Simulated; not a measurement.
in.yaml

```yaml
crystal:
  periodic: [false, false, false]
  atoms:
    - {symbol: Ge, position_ang: [0.000000, 0.315664, 1.314888]}
    - {symbol: Ge, position_ang: [0.000000, 0.315664, -1.314888]}
    - {symbol: P, position_ang: [0.000000, -1.480598, 0.000000]}
basis:
  gaussian: {orbitals: cc-pVDZ}
total_charge: 1
magnetization: {spin_polarized: true, initial_magnetization: 0}
hamiltonian: {xc: {name: PBE}}
correlation: {method: rpa, electrons: outside_noble_gas}
```

```sh
$ dft run in.yaml --threads 1 --pin off --events-out ev --progress --plain --max-ram 2393MiB
```

Output:

```
850 factors; integrals over basis functions are off by at most 8.4e-4 eV
mean field evaluation 1: about -122286.8473 eV, gradient 3.1e1 eV
mean field evaluation 2: about -122286.8486 eV, gradient 3.1e1 eV
mean field evaluation 4: about -122292.3275 eV, gradient 1.5e1 eV
mean field evaluation 8: about -122294.2554 eV, gradient 2.9e-1 eV
mean field evaluation 16: about -122294.2550 eV, gradient 2.5e-5 eV
mean field evaluation 32: about -122292.8178 eV, gradient 4.3e-1 eV
mean field evaluation 64: about -122292.9532 eV, gradient 9.8e-1 eV
mean field evaluation 96: about -122290.2108 eV, gradient 9.2e0 eV
mean field evaluation 128: about -122291.5746 eV, gradient 3.9e-1 eV
mean field evaluation 160: about -122280.1823 eV, gradient 1.3e1 eV
mean field -122294.25502162 eV, -4494.2309780213 hartree, gradient 2.9e-6 eV, S^2 0.000000; 16 other end points of the search recorded, 0 dependent functions left out
33 core orbitals not correlated: weight in the atoms' cores, before any rotation towards them, 0.998 or more for the frozen orbitals, at most 0.001 for the correlated occupied ones
reference -122208.67487967 eV, -4491.0859658130 hartree; 6, 6 occupied and 33, 33 virtual orbitals, 850 factors
Total energy: -122220.47330406 eV, -4491.5195499119 hartree
```

Ran on 1 thread of Arm Neoverse V1, shared host: 32 s wall, 0.23 GiB peak host memory.
